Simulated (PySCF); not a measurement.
C₃H₄F₂.
Cartesian coordinates in Å at the PBE0-D3(BJ)/def2-SVP level; atoms count from 1:
```xyz
9
C3H4F2 angstrom
C     -1.142   -0.016    0.058
C      0.264    0.448    0.051
F      0.425    1.764    0.234
C      1.356   -0.297   -0.119
F      1.266   -1.614   -0.306
H     -1.625    0.230    1.017
H     -1.184   -1.101   -0.095
H     -1.715    0.483   -0.740
H      2.371    0.104   -0.119
```

The closed-shell ground state was solved at several levels (PySCF, density fitting, gas phase, non-relativistic).

| level | basis functions | total energy (Eh) | HOMO (eV) | LUMO (eV) | gap (eV) | dipole (D) |
| --- | --- | --- | --- | --- | --- | --- |
| CAM-B3LYP/def2-SVPD | 138 | -316.0475 | -8.60 | 1.33 | 9.93 | 0.69 |
| PBE0/pcSseg-1 | 105 | -316.0160 | -7.09 | 0.59 | 7.68 | 0.65 |
| HF/pcSseg-2 | 236 | -314.8926 | -10.01 | 2.79 | 12.80 | 0.69 |

**Question.** What might B3LYP/pcJ-1 (175 basis functions) give for the same quantities?

**Answer.** Total energy -316.3860 Eh, HOMO -6.87 eV, LUMO 0.31 eV, gap 7.18 eV, dipole 0.63 D.

**Question.** Over all these levels, which gives the widest orbital gap and which the narrowest?

**Answer.** HF/pcSseg-2 (Hartree–Fock, all exact exchange) has the widest, 12.80 eV, and B3LYP/pcJ-1 (global hybrid, 20 % exact exchange) the narrowest, 7.18 eV. Functional and basis both differ between the two, so the spread mixes both effects.

**Question.** How far do the dipole and the HOMO energy spread over the levels?

**Answer.** The dipole runs from 0.63 to 0.69 D (mean 0.67 D) and the HOMO from -10.01 to -6.87 eV.

Wall times with 9 atoms in the input: PBE0/pcSseg-1 NMR shielding, 7.5 s; HF/pcSseg-2 NMR shielding, 11 s; B3LYP/pcJ-1 indirect spin-spin coupling, 24 s; TDDFT CAM-B3LYP/def2-SVPD, 24 s. They ran on one thread (processor not recorded). The times give a sense of scale, and aren't a controlled comparison.
